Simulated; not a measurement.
Ideal-gas functions of BClH4Si, SMILES `B[SiH2]Cl` at 800 K and 1 bar, from a frequency run at PBE0-D4/def2-TZVP.

Molar mass 78.38 g/mol, point group Cs (symmetry number 1), electronic degeneracy 1, moments of inertia 29.291, 133.539, 156.968 u Å². Harmonic wavenumbers (cm⁻¹, unscaled): 120, 170, 366, 507, 603, 661, 701, 850, 911, 924, 1162, 2208, 2213, 2591, 2687.

Use S(trans) = R[1.5 ln M + 2.5 ln T − 1.1517]; rotational temperatures θ = 24.2544 K / I; S(rot) = R[ln(√π/σ · √(T³/θAθBθC)) + 1.5]; for each mode x = 1.438777 ν̃/T, S = R[x/(eˣ − 1) − ln(1 − e⁻ˣ)] and H = RT x/(eˣ − 1); 1 cm⁻¹ = 0.0119627 kJ/mol; R = 8.31446 J/(mol·K).

Question: By hand: the entropy, in J/(mol·K).

Answer: Translation 183.8. Rotation: θ = 0.828, 0.1816, 0.1545 K, giving 116.2. Vibration, mode by mode: 21.08, 18.20, 11.94, 9.36, 8.04, 7.35, 6.92, 5.55, 5.08, 4.99, 3.55, 0.79, 0.79, 0.45, 0.39, in all 104.5. Electronic 0.0. Sum 404.5 J/(mol·K).

Question: By hand: H − E and G − E in kJ/mol, counted from the electronic energy.

Answer: Zero-point energy ½ × 16674 × 0.0119627 = 99.7; thermal vibration 42.4; translation, rotation and pV give 4 RT = 26.6. H − E = 168.7 kJ/mol, and G − E = 168.7 − 800 × 404.5/1000 = -154.9 kJ/mol.

Vibration gives 26 % of the entropy, 21.1 J/(mol·K) of it from the mode under 150 cm⁻¹: soft modes count most, and the harmonic formula is weakest for them.

Wall times of runs on this molecule (7 atoms): PBE0-D4/def2-TZVP relaxation, 8 s; PBE0-D4/def2-TZVP vibrational analysis, 45 s. They ran on 2 threads of Arm Neoverse V2. The hosts were shared, so the times are rough. The program was a development build.
